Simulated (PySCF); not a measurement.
A run for PySCF: R-B3LYP/6-31G* on SiH4 (SMILES [SiH4]) with ghost functions.

```python
from pyscf import gto, scf, dft, mp
from pyscf.data.elements import chemcore

mol = gto.M(
    atom='''
    Si    0.00474387   -0.08228078    0.19729922
    H     0.31397630   -0.62958426   -1.14309886
    H    -1.42185911    0.30733567    0.25608056
    H     0.85178177    1.10246107    0.45833281
    H     0.27391406   -1.11349795    1.22468440
    ghost-As    0.11189571    0.43854634    4.17743292
    ghost-H   -0.62621985    1.02907280    5.37513152
    ghost-H   -0.72314903   -0.83614245    4.22043936
    ghost-H   -0.85033237    1.09680387    3.19389335
    ''',
    basis='6-31g*',
    cart=True,
    charge=0, spin=0, verbose=3, max_memory=1800)
mf = dft.RKS(mol, xc='b3lyp')
mf.conv_tol = 1e-8
mf.max_cycle = 100
mf.kernel()
if not mf.converged:
    mf = mf.newton().run(mf.mo_coeff, mf.mo_occ)
```

Give the final energy of this run.

-291.8839 hartree.
